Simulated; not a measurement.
## Relaxing Sc2S3

Level of theory: DFT PBE, scalar-relativistic, plane waves, PAW. Cutoff 420 eV, Γ-centred k mesh, Gaussian smearing, no spin polarisation in the final step.

Sc2S3 was placed on the tetradymite structure type (R-3m, No. 166), with Sc in place of Bi, S in place of Te, at a guessed volume.

```
Sc S
1.0
     1.88776    1.08990    8.75071
    -1.88776    1.08990    8.75071
     0.00000   -2.17979    8.75071
Sc S
2 3
Direct
  0.40000 0.40000 0.40000
  0.60000 0.60000 0.60000
  0.00000 0.00000 0.00000
  0.20950 0.20950 0.20950
  0.79050 0.79050 0.79050
```

Cell and atoms relax at zero pressure; the relaxation can't lower the symmetry of the start. After a coarse first stage the cell is made exact in the group found at 0.06 Å.

The zero of energy is the elements' standard structures at the same level; no fitted shifts are applied.

(1) Describe the relaxed structure.

(2) What are its volume, energy, density and gap?

Results:

Conventional cell: a = 3.735 Å, c = 29.552 Å. Around Sc lie 3 S at 2.48 Å and 3 S at 2.75 Å; S on Wyckoff site a (1 atom of the primitive cell) has 6 Sc at 2.75 Å; S on Wyckoff site c (2 atoms of the primitive cell) has 3 Sc at 2.48 Å.

Space group R-3m:H (No. 166). a = 3.735 Å, b = 3.735 Å, c = 29.552 Å, α = 90.00°, β = 90.00°, γ = 120.00°
```
atom site symmetry x y z
  Sc    6c        3m  0.6667  0.3333  0.7243
   S    3a       -3m  0.0000  0.0000  0.0000
   S    6c        3m  0.3333  0.6667  0.9010
```

(2) The volume per atom is 23.8 Å³ and the density is 2.6 g/cm³. The energy over the elements is -1.874 eV/atom and the gap on the 12×12×12 mesh is 1.89 eV.

The final run used a 12×12×12 mesh on its 5-atom cell and 0.02 eV smearing. No dispersion correction is applied, so the spacing between layers, chains or molecules is poorly fixed, and with it the volume and density. A structure relaxed within its symmetry needn't be a true minimum.

Cost: 3 runs of about 4.1 core-minutes in all, on Arm Neoverse V1 (shared hosts).